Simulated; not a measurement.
Molecular dynamics of C3H6O2

The input (input.yaml):

```yaml
crystal:
  periodic: [false, false, false]
  atoms:
    - { symbol: O, position_ang: [-1.477942, 0.93768, -0.166369] }
    - { symbol: C, position_ang: [-0.120899, 0.608343, 0.248874] }
    - { symbol: C, position_ang: [0.003255, -0.444567, 1.315578] }
    - { symbol: O, position_ang: [0.48291, -1.578412, -0.115659] }
    - { symbol: C, position_ang: [0.559409, -0.242343, -0.811094] }
    - { symbol: H, position_ang: [-1.579762, 1.914324, -0.288813] }
    - { symbol: H, position_ang: [0.426404, 1.540629, 0.509449] }
    - { symbol: H, position_ang: [1.260002, -1.641026, 0.523448] }
    - { symbol: H, position_ang: [-1.010447, -0.826001, 1.588108] }
    - { symbol: H, position_ang: [1.600807, 0.00729, -1.079903] }
    - { symbol: H, position_ang: [-0.078337, -0.333118, -1.703117] }
magnetization:
  spin_polarized: true
basis:
  gaussian: { orbitals: "6-31G" }
hamiltonian:
  xc: lda
md:
  timestep: 0.5
  n_steps: 200
  ensemble: nve
  temperature: 100.0
  initial_velocities: maxwell_boltzmann
  seed: 10275
```

Launched with:

```bash
$ dft run input.yaml --threads 1 --pin off --max-ram 2048MiB --backend cpu --events-out ev --progress --plain --runs-dir out
```

It starts at the highest image of a converged band. Of that band: Neighbouring images differ by up to 1.6 eV, so the band resolves the path poorly. A vibrational analysis at the climbing image gives 2 clearly imaginary modes (377i, 179i cm⁻¹): a point of higher order. A lower path may pass nearby, or the ends, which weren't checked, may share the extra mode.

Output, in part (one step line in 3, the closing report, with atoms numbered from 0):

```
md step     0: t =     0.00 fs  T =   100.0 K  F+E_penalty+E_count = -7236.06658543 eV  E_kin = 0.116334 eV  conserved = -7235.95025143 eV  (37 SCF iters)
md step     3: t =     1.50 fs  T =    76.2 K  F+E_penalty+E_count = -7236.03836290 eV  E_kin = 0.088683 eV  conserved = -7235.94967961 eV  (31 SCF iters)
md step     6: t =     3.00 fs  T =    56.3 K  F+E_penalty+E_count = -7236.01490026 eV  E_kin = 0.065470 eV  conserved = -7235.94943042 eV  (27 SCF iters)
md step     9: t =     4.50 fs  T =    65.5 K  F+E_penalty+E_count = -7236.02616348 eV  E_kin = 0.076185 eV  conserved = -7235.94997894 eV  (32 SCF iters)
md step    12: t =     6.00 fs  T =    52.6 K  F+E_penalty+E_count = -7236.01124019 eV  E_kin = 0.061249 eV  conserved = -7235.94999105 eV  (32 SCF iters)
md step    15: t =     7.50 fs  T =    23.9 K  F+E_penalty+E_count = -7235.97704421 eV  E_kin = 0.027802 eV  conserved = -7235.94924259 eV  (26 SCF iters)
md step    18: t =     9.00 fs  T =    42.3 K  F+E_penalty+E_count = -7235.99912541 eV  E_kin = 0.049241 eV  conserved = -7235.94988488 eV  (27 SCF iters)
md step    21: t =    10.50 fs  T =    55.1 K  F+E_penalty+E_count = -7236.01413225 eV  E_kin = 0.064084 eV  conserved = -7235.95004819 eV  (31 SCF iters)
md step    24: t =    12.00 fs  T =    41.2 K  F+E_penalty+E_count = -7235.99736499 eV  E_kin = 0.047908 eV  conserved = -7235.94945731 eV  (27 SCF iters)
md step    27: t =    13.50 fs  T =    53.9 K  F+E_penalty+E_count = -7236.01236450 eV  E_kin = 0.062735 eV  conserved = -7235.94962935 eV  (26 SCF iters)
md step    30: t =    15.00 fs  T =    76.9 K  F+E_penalty+E_count = -7236.03963226 eV  E_kin = 0.089453 eV  conserved = -7235.95017943 eV  (32 SCF iters)
md step    33: t =    16.50 fs  T =    62.0 K  F+E_penalty+E_count = -7236.02181035 eV  E_kin = 0.072126 eV  conserved = -7235.94968418 eV  (32 SCF iters)
md step    36: t =    18.00 fs  T =    56.2 K  F+E_penalty+E_count = -7236.01488788 eV  E_kin = 0.065362 eV  conserved = -7235.94952594 eV  (26 SCF iters)
md step    39: t =    19.50 fs  T =    71.6 K  F+E_penalty+E_count = -7236.03350312 eV  E_kin = 0.083314 eV  conserved = -7235.95018874 eV  (32 SCF iters)
md step    42: t =    21.00 fs  T =    52.1 K  F+E_penalty+E_count = -7236.01028147 eV  E_kin = 0.060607 eV  conserved = -7235.94967464 eV  (26 SCF iters)
md step    45: t =    22.50 fs  T =    38.3 K  F+E_penalty+E_count = -7235.99398298 eV  E_kin = 0.044500 eV  conserved = -7235.94948326 eV  (27 SCF iters)
md step    48: t =    24.00 fs  T =    49.9 K  F+E_penalty+E_count = -7236.00809135 eV  E_kin = 0.058106 eV  conserved = -7235.94998568 eV  (32 SCF iters)
md step    51: t =    25.50 fs  T =    40.7 K  F+E_penalty+E_count = -7235.99728850 eV  E_kin = 0.047375 eV  conserved = -7235.94991303 eV  (32 SCF iters)
md step    54: t =    27.00 fs  T =    24.6 K  F+E_penalty+E_count = -7235.97787170 eV  E_kin = 0.028562 eV  conserved = -7235.94930930 eV  (26 SCF iters)
md step    57: t =    28.50 fs  T =    47.9 K  F+E_penalty+E_count = -7236.00582565 eV  E_kin = 0.055738 eV  conserved = -7235.95008798 eV  (31 SCF iters)
md step    60: t =    30.00 fs  T =    48.8 K  F+E_penalty+E_count = -7236.00660196 eV  E_kin = 0.056730 eV  conserved = -7235.94987240 eV  (32 SCF iters)
md step    63: t =    31.50 fs  T =    39.2 K  F+E_penalty+E_count = -7235.99504147 eV  E_kin = 0.045648 eV  conserved = -7235.94939357 eV  (26 SCF iters)
md step    66: t =    33.00 fs  T =    63.7 K  F+E_penalty+E_count = -7236.02402235 eV  E_kin = 0.074156 eV  conserved = -7235.94986592 eV  (26 SCF iters)
md step    69: t =    34.50 fs  T =    76.5 K  F+E_penalty+E_count = -7236.03919654 eV  E_kin = 0.088966 eV  conserved = -7235.95023037 eV  (31 SCF iters)
md step    72: t =    36.00 fs  T =    50.7 K  F+E_penalty+E_count = -7236.00832690 eV  E_kin = 0.058924 eV  conserved = -7235.94940280 eV  (27 SCF iters)
md step    75: t =    37.50 fs  T =    56.2 K  F+E_penalty+E_count = -7236.01526475 eV  E_kin = 0.065415 eV  conserved = -7235.94984932 eV  (26 SCF iters)
md step    78: t =    39.00 fs  T =    58.4 K  F+E_penalty+E_count = -7236.01815429 eV  E_kin = 0.067982 eV  conserved = -7235.95017236 eV  (39 SCF iters)
md step    81: t =    40.50 fs  T =    25.4 K  F+E_penalty+E_count = -7235.97891524 eV  E_kin = 0.029502 eV  conserved = -7235.94941350 eV  (26 SCF iters)
md step    84: t =    42.00 fs  T =    24.4 K  F+E_penalty+E_count = -7235.97789576 eV  E_kin = 0.028361 eV  conserved = -7235.94953508 eV  (25 SCF iters)
md step    87: t =    43.50 fs  T =    45.2 K  F+E_penalty+E_count = -7236.00278668 eV  E_kin = 0.052616 eV  conserved = -7235.95017075 eV  (33 SCF iters)
md step    90: t =    45.00 fs  T =    33.0 K  F+E_penalty+E_count = -7235.98801947 eV  E_kin = 0.038413 eV  conserved = -7235.94960666 eV  (27 SCF iters)
md step    93: t =    46.50 fs  T =    39.0 K  F+E_penalty+E_count = -7235.99494422 eV  E_kin = 0.045416 eV  conserved = -7235.94952807 eV  (26 SCF iters)
md step    96: t =    48.00 fs  T =    67.9 K  F+E_penalty+E_count = -7236.02922026 eV  E_kin = 0.078964 eV  conserved = -7235.95025590 eV  (31 SCF iters)
md step    99: t =    49.50 fs  T =    56.1 K  F+E_penalty+E_count = -7236.01495137 eV  E_kin = 0.065299 eV  conserved = -7235.94965223 eV  (26 SCF iters)
md step   102: t =    51.00 fs  T =    51.9 K  F+E_penalty+E_count = -7236.00984208 eV  E_kin = 0.060335 eV  conserved = -7235.94950756 eV  (25 SCF iters)
md step   105: t =    52.50 fs  T =    69.7 K  F+E_penalty+E_count = -7236.03117759 eV  E_kin = 0.081046 eV  conserved = -7235.95013171 eV  (31 SCF iters)
md step   108: t =    54.00 fs  T =    53.7 K  F+E_penalty+E_count = -7236.01237862 eV  E_kin = 0.062507 eV  conserved = -7235.94987211 eV  (33 SCF iters)
md step   111: t =    55.50 fs  T =    33.8 K  F+E_penalty+E_count = -7235.98868449 eV  E_kin = 0.039334 eV  conserved = -7235.94935012 eV  (26 SCF iters)
md step   114: t =    57.00 fs  T =    49.8 K  F+E_penalty+E_count = -7236.00815714 eV  E_kin = 0.057949 eV  conserved = -7235.95020794 eV  (32 SCF iters)
md step   117: t =    58.50 fs  T =    32.7 K  F+E_penalty+E_count = -7235.98781185 eV  E_kin = 0.038048 eV  conserved = -7235.94976409 eV  (32 SCF iters)
md step   120: t =    60.00 fs  T =    15.3 K  F+E_penalty+E_count = -7235.96717300 eV  E_kin = 0.017855 eV  conserved = -7235.94931786 eV  (24 SCF iters)
md step   123: t =    61.50 fs  T =    39.9 K  F+E_penalty+E_count = -7235.99639106 eV  E_kin = 0.046453 eV  conserved = -7235.94993772 eV  (32 SCF iters)
md step   126: t =    63.00 fs  T =    48.7 K  F+E_penalty+E_count = -7236.00670518 eV  E_kin = 0.056605 eV  conserved = -7235.95010032 eV  (31 SCF iters)
md step   129: t =    64.50 fs  T =    34.1 K  F+E_penalty+E_count = -7235.98894010 eV  E_kin = 0.039681 eV  conserved = -7235.94925882 eV  (26 SCF iters)
md step   132: t =    66.00 fs  T =    63.4 K  F+E_penalty+E_count = -7236.02384771 eV  E_kin = 0.073807 eV  conserved = -7235.95004110 eV  (32 SCF iters)
md step   135: t =    67.50 fs  T =    73.4 K  F+E_penalty+E_count = -7236.03555985 eV  E_kin = 0.085432 eV  conserved = -7235.95012809 eV  (32 SCF iters)
md step   138: t =    69.00 fs  T =    48.8 K  F+E_penalty+E_count = -7236.00613615 eV  E_kin = 0.056714 eV  conserved = -7235.94942241 eV  (26 SCF iters)
md step   141: t =    70.50 fs  T =    53.7 K  F+E_penalty+E_count = -7236.01219754 eV  E_kin = 0.062481 eV  conserved = -7235.94971686 eV  (26 SCF iters)
md step   144: t =    72.00 fs  T =    61.2 K  F+E_penalty+E_count = -7236.02147331 eV  E_kin = 0.071229 eV  conserved = -7235.95024394 eV  (31 SCF iters)
md step   147: t =    73.50 fs  T =    30.3 K  F+E_penalty+E_count = -7235.98466110 eV  E_kin = 0.035242 eV  conserved = -7235.94941889 eV  (26 SCF iters)
md step   150: t =    75.00 fs  T =    31.7 K  F+E_penalty+E_count = -7235.98653521 eV  E_kin = 0.036879 eV  conserved = -7235.94965573 eV  (26 SCF iters)
md step   153: t =    76.50 fs  T =    48.5 K  F+E_penalty+E_count = -7236.00661749 eV  E_kin = 0.056478 eV  conserved = -7235.95013918 eV  (32 SCF iters)
md step   156: t =    78.00 fs  T =    34.5 K  F+E_penalty+E_count = -7235.98967301 eV  E_kin = 0.040160 eV  conserved = -7235.94951272 eV  (26 SCF iters)
md step   159: t =    79.50 fs  T =    43.0 K  F+E_penalty+E_count = -7235.99958611 eV  E_kin = 0.050056 eV  conserved = -7235.94952983 eV  (25 SCF iters)
md step   162: t =    81.00 fs  T =    72.0 K  F+E_penalty+E_count = -7236.03399907 eV  E_kin = 0.083814 eV  conserved = -7235.95018552 eV  (32 SCF iters)
md step   165: t =    82.50 fs  T =    64.3 K  F+E_penalty+E_count = -7236.02456120 eV  E_kin = 0.074824 eV  conserved = -7235.94973670 eV  (31 SCF iters)
md step   168: t =    84.00 fs  T =    62.3 K  F+E_penalty+E_count = -7236.02199582 eV  E_kin = 0.072512 eV  conserved = -7235.94948380 eV  (26 SCF iters)
md step   171: t =    85.50 fs  T =    84.8 K  F+E_penalty+E_count = -7236.04895247 eV  E_kin = 0.098697 eV  conserved = -7235.95025548 eV  (32 SCF iters)
md step   174: t =    87.00 fs  T =    66.6 K  F+E_penalty+E_count = -7236.02720828 eV  E_kin = 0.077486 eV  conserved = -7235.94972254 eV  (31 SCF iters)
md step   177: t =    88.50 fs  T =    50.7 K  F+E_penalty+E_count = -7236.00840158 eV  E_kin = 0.059014 eV  conserved = -7235.94938773 eV  (26 SCF iters)
md step   180: t =    90.00 fs  T =    68.9 K  F+E_penalty+E_count = -7236.03025168 eV  E_kin = 0.080202 eV  conserved = -7235.95004968 eV  (32 SCF iters)
md step   183: t =    91.50 fs  T =    60.8 K  F+E_penalty+E_count = -7236.02069964 eV  E_kin = 0.070679 eV  conserved = -7235.95002039 eV  (32 SCF iters)
md step   186: t =    93.00 fs  T =    36.3 K  F+E_penalty+E_count = -7235.99145323 eV  E_kin = 0.042229 eV  conserved = -7235.94922450 eV  (37 SCF iters)
md step   189: t =    94.50 fs  T =    59.4 K  F+E_penalty+E_count = -7236.01921436 eV  E_kin = 0.069145 eV  conserved = -7235.95006915 eV  (33 SCF iters)
md step   192: t =    96.00 fs  T =    62.1 K  F+E_penalty+E_count = -7236.02219758 eV  E_kin = 0.072208 eV  conserved = -7235.94998968 eV  (33 SCF iters)
md step   195: t =    97.50 fs  T =    44.0 K  F+E_penalty+E_count = -7236.00055074 eV  E_kin = 0.051220 eV  conserved = -7235.94933034 eV  (27 SCF iters)
md step   198: t =    99.00 fs  T =    66.0 K  F+E_penalty+E_count = -7236.02653941 eV  E_kin = 0.076787 eV  conserved = -7235.94975195 eV  (26 SCF iters)
md step   200: t =   100.00 fs  T =    85.8 K  F+E_penalty+E_count = -7236.05006157 eV  E_kin = 0.099821 eV  conserved = -7235.95024026 eV  (37 SCF iters)
Total energy: -7236.05008228 eV, -265.9199357528 hartree
Atom 0 at    -1.473633     0.933365    -0.181927 Å, force    -0.282642    -0.156623    -0.039774 eV/Å
Atom 1 at    -0.129176     0.608862     0.253563 Å, force     0.327798     0.017540     0.163924 eV/Å
Atom 2 at     0.022810    -0.446697     1.328892 Å, force    -0.186662    -0.134097    -0.230962 eV/Å
Atom 3 at     0.467734    -1.568973    -0.101305 Å, force    -0.064279     0.147091     0.109511 eV/Å
Atom 4 at     0.559511    -0.231180    -0.810879 Å, force     0.159699    -0.198964     0.023990 eV/Å
Atom 5 at    -1.600473     1.905493    -0.306536 Å, force     0.086532     0.060282     0.035387 eV/Å
Atom 6 at     0.400177     1.549116     0.527780 Å, force     0.042850    -0.032914    -0.044698 eV/Å
Atom 7 at     1.321134    -1.807949     0.354163 Å, force    -0.099164     0.175815    -0.162007 eV/Å
Atom 8 at    -0.990478    -0.860014     1.601004 Å, force     0.196967     0.143965    -0.103622 eV/Å
Atom 9 at     1.601483    -0.021050    -1.120692 Å, force    -0.032907     0.121899     0.260664 eV/Å
Atom 10 at    -0.076299    -0.298631    -1.704518 Å, force    -0.148192    -0.143995    -0.012413 eV/Å
Dipole moment:     0.468117     0.306231    -0.460560 e Å
```

The run went to its last step. The conserved energy stayed within 0.094 meV per atom of its start (net change 0.001 meV per atom), so the integration is sound. A run of 0.1 ps of so small a system gives no equilibrium averages. The orbitals were unrestricted but ended closed-shell. Limits of this set-up: no polarisation functions.

Between its relaxed ends the band would form O4–H8 and break C3–O4, C3–H8. These pairs go: O4–H8 1.01 → 1.00 Å, C3–O4 1.89 → 1.87 Å, C3–H8 1.91 → 2.12 Å. In the last frame they stand as after the step (other bonds may differ from the relaxed reactants and products). It ends as one piece, C3H6O2. Pairs count as bonded within 1.25 times the sum of covalent radii (0.12 Å more for H–H).

Last frame:

```xyz
11
Properties=species:S:1:pos:R:3
O -1.474 0.933 -0.182
C -0.129 0.609 0.254
C 0.023 -0.447 1.329
O 0.468 -1.569 -0.101
C 0.559 -0.231 -0.811
H -1.601 1.905 -0.306
H 0.400 1.549 0.528
H 1.321 -1.808 0.354
H -0.991 -0.860 1.601
H 1.601 -0.021 -1.121
H -0.076 -0.299 -1.704
```

Time of the run: 11 min on 1 thread of AMD EPYC (Zen 3), with other jobs on the host, peak memory 0.13 GiB.
